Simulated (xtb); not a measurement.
xtb input (GFN1-xTB):

```bash
xtb mol.xyz --gfn 1 --sp --chrg 0 --uhf 0
```
mol.xyz:
```
1

Ca     0.00000000     0.00000000     0.00000000
```

End of the output:

```
         :::::::::::::::::::::::::::::::::::::::::::::::::::::
         ::                     SUMMARY                     ::
         :::::::::::::::::::::::::::::::::::::::::::::::::::::
         :: total energy              -0.586458938811 Eh    ::
         :: gradient norm              0.000000000000 Eh/a0 ::
         :: HOMO-LUMO gap              5.226825000000 eV    ::
         ::.................................................::
         :: SCC energy                -0.586458938811 Eh    ::
         :: -> electrostatic           0.000000000000 Eh    ::
         :: repulsion energy           0.000000000000 Eh    ::
         :: dispersion energy          0.000000000000 Eh    ::
         :: halogen bond corr.         0.000000000000 Eh    ::
         :: add. restraining           0.000000000000 Eh    ::
         :: total charge               0.000000000000 e     ::
         :::::::::::::::::::::::::::::::::::::::::::::::::::::

           -------------------------------------------------
          |                Property Printout                |
           -------------------------------------------------

    * Orbital Energies and Occupations

         #    Occupation            Energy/Eh            Energy/eV
      -------------------------------------------------------------
         1        2.0000           -0.2932295              -7.9792 (HOMO)
         2                         -0.1011472              -2.7524 (LUMO)
         3                         -0.1011472              -2.7524
         4                         -0.1011472              -2.7524
         5                         -0.1011472              -2.7524
         6                         -0.1011472              -2.7524
         7                         -0.0924983              -2.5170
         8                         -0.0924983              -2.5170
         9                         -0.0924983              -2.5170
      -------------------------------------------------------------
                  HL-Gap            0.1920823 Eh            5.2268 eV
             Fermi-level           -0.1971883 Eh           -5.3658 eV

  Mulliken/CM5 charges         n(s)   n(p)   n(d)
     1Ca    0.00000  0.00000   2.000  0.000  0.000

Wiberg/Mayer (AO) data.
largest (>0.10) Wiberg bond orders for each atom

 ---------------------------------------------------------------------------
     #   Z sym  total        # sym  WBO       # sym  WBO       # sym  WBO
 ---------------------------------------------------------------------------
     1  20 Ca   0.000
 ---------------------------------------------------------------------------

 dipole moment from electron density (au)
     X       Y       Z
   0.0000   0.0000   0.0000  total (Debye):    0.000

           -------------------------------------------------
          | TOTAL ENERGY               -0.586458938811 Eh   |
          | GRADIENT NORM               0.000000000000 Eh/α |
          | HOMO-LUMO GAP               5.226825000000 eV   |
           -------------------------------------------------

------------------------------------------------------------------------
------------------------------------------------------------------------
 total:
Note: The following floating-point exceptions are signalling: IEEE_DENORMAL
normal termination of xtb
 SCF:
```
